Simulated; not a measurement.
C3H4O2 can be A, `CC(=O)C=O`, or B, `O=C1CCO1`.

Calculated with an electronic-structure code (gas phase, PBE0-D4/def2-TZVP geometries, no zero-point term in ΔE). CCSD(T)/CBS adds triple-zeta CCSD(T) − MP2 to the extrapolated MP2 energy (def2 sets, frozen cores). Functionals use def2-TZVPP. B3LYP here is the variant with VWN-RPA as its local correlation; programs differ in this. One conformer a species, not always the lowest.

A:

```xyz
9

C     0.200   -1.047    0.476
C     0.508    0.353    0.061
O     1.554    0.920    0.246
C    -0.598    1.127   -0.659
O    -1.675    0.664   -0.901
H    -0.670   -1.053    1.137
H     1.061   -1.487    0.973
H    -0.081   -1.638   -0.400
H    -0.300    2.159   -0.934
```

B:

Z-matrix (Å, degrees):
```
C
C 1 1.518
C 1 1.525 2 83.5
H 1 1.089 2 113.9 3 -116.3
H 1 1.089 2 114.0 3 116.4
O 2 1.183 1 138.0 3 -180.0
O 2 1.364 1 94.2 3 0.0
H 3 1.090 1 116.3 2 113.3
H 3 1.090 1 116.3 2 -113.3
```

Problem. Which is lower in electronic energy at CCSD(T)/CBS, and by how much? (Estimate.)

Solution. The program gave: B, by 16.7 kJ/mol.

Problem. Give E(B) − E(A) in kJ/mol with LDA (SPW92), PBE-D4, CCSD(T)/def2-SVP, r2SCAN-D4, B3LYP, MP2/def2-TZVPP, ωB97M-V. (Best estimate.)

Solution. Computed: LDA (SPW92) -58.0, PBE-D4 -30.2, CCSD(T)/def2-SVP -2.0, r2SCAN-D4 -27.6, B3LYP -10.2, MP2/def2-TZVPP -23.2, ωB97M-V -22.6. None reverses the order clearly.

Problem. Does the order hold for the free energy at 298.15 K (harmonic terms from PBE0-D4)? (Best estimate.)

Solution. The calculation gave: Too close to call: G(B) − G(A) = -1.3 kJ/mol, for one conformer each.

Largest T1 diagnostic: 0.015.

In def2-TZVPP, CCSD(T) changes the Hartree–Fock value by −16.9 kJ/mol (the triples alone add −1.3 kJ/mol) and MP2 changes it by −23.4 kJ/mol. At CCSD(T), def2-SVP lies +14.7 kJ/mol from the extrapolated value and def2-TZVPP +0.0 kJ/mol.

Wall times of runs on species here (9 atoms): PBE-D4/def2-TZVPP single point (2 runs), 1.6 to 2.2 s each; CCSD(T)/def2-SVP single point (2 runs), 2.7 to 4 s each; r2SCAN-D4/def2-TZVPP single point (2 runs), 3.2 to 4.2 s each; wB97M-V/def2-TZVPP single point (2 runs), 6.5 to 10 s each; PBE0-D4/def2-TZVP relaxation (2 runs), 13 to 30 s each; PBE0-D4/def2-TZVP vibrational analysis (2 runs), 71 s to 1.8 min each. They ran on 2 to 4 threads of Arm Neoverse V1 or Arm Neoverse V2. The hosts were shared, and the program was a development build.
